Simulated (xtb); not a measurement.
acetone (C3H6O), singlet, at a GFN2-xTB geometry. Base run: GFN2-xTB (xtb).

Geometry (Å):
```xyz
10

O     -0.0020     0.0050     1.4016
C     -0.0003     0.0007     0.1982
C     -0.0060     1.2660    -0.6242
C      0.0078    -1.2704    -0.6151
H      0.0002     2.1367     0.0257
H     -0.0003    -2.1365     0.0410
H     -0.8924     1.2908    -1.2542
H      0.8677     1.2896    -1.2716
H      0.8960    -1.2998    -1.2423
H     -0.8640    -1.2987    -1.2649
```
All else is at xtb's defaults.
Base energy -13.53414 Eh.

Variants of this job, named by their change:

```json
[
 {"change": "base", "ΔE vs base (kcal/mol)": "0.000", "SCF cycles": "10", "dipole (D)": "3.42"},
 {"change": "charge = 0; multiplicity = 3", "ΔE vs base (kcal/mol)": "103.3", "SCF cycles": "10", "dipole (D)": "3.16"},
 {"change": "charge = 1; multiplicity = 4", "ΔE vs base (kcal/mol)": "474.5", "SCF cycles": "14", "dipole (D)": "-"},
 {"change": "charge = 2; multiplicity = 1", "ΔE vs base (kcal/mol)": "838.3", "SCF cycles": "13", "dipole (D)": "-"},
 {"change": "charge = -1; multiplicity = 2", "ΔE vs base (kcal/mol)": "-59.04", "SCF cycles": "10", "dipole (D)": "-"},
 {"change": "charge = 0; multiplicity = 5", "ΔE vs base (kcal/mol)": "464.4", "SCF cycles": "14", "dipole (D)": "3.27"},
 {"change": "charge = 1; multiplicity = 2", "ΔE vs base (kcal/mol)": "336.8", "SCF cycles": "10", "dipole (D)": "-"}
]
```

All states are at the same geometry, so the differences are vertical. In GFN-xTB differences between charges lack an empirical shift and aren't ionisation energies, and spin states lack spin polarisation.
